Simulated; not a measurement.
Input file:

```yaml
crystal:
  periodic: [false, false, false]
  atoms:
    - {symbol: Ru, position_ang: [0.000000, 0.000000, 0.503040]}
    - {symbol: Si, position_ang: [0.000000, 0.000000, -1.625164]}
    - {symbol: H, position_ang: [0.000000, -1.162253, -2.578865]}
    - {symbol: H, position_ang: [0.000000, 1.162253, -2.578865]}
basis:
  gaussian: {orbitals: def2-SVP}
hamiltonian: {xc: {name: PBE0}}
```

```sh
$ dft run in.yaml --threads 1 --pin off --events-out ev --progress --plain --max-ram 2393MiB
```

Problem. Roughly how long does this take on 1 thread of Arm Neoverse V2, shared host, and how much host memory?

Solution. 5.5 s wall and 0.19 GiB.

```
602 factors; integrals over basis functions are off by at most 1.2e-3 eV
mean field evaluation 1: about -10469.2317 eV, gradient 6.8e1 eV
mean field evaluation 2: about -10213.0100 eV, gradient 2.2e2 eV
mean field evaluation 4: about -10479.9836 eV, gradient 2.6e1 eV
mean field evaluation 8: about -10481.6564 eV, gradient 4.2e-1 eV
mean field evaluation 16: about -10481.6612 eV, gradient 1.4e-2 eV
mean field evaluation 32: about -10481.4623 eV, gradient 1.2e1 eV
mean field evaluation 64: about -10481.4934 eV, gradient 1.9e0 eV
mean field -10481.84362456 eV, -385.2006483538 hartree, gradient 1.8e-6 eV, S^2 0.000000; 6 other end points of the search recorded, 0 dependent functions left out
reference -10481.84365269 eV, -385.2006493874 hartree; 16, 16 occupied and 43, 43 virtual orbitals, 602 factors
Total energy: -10481.84365269 eV, -385.2006493874 hartree
```
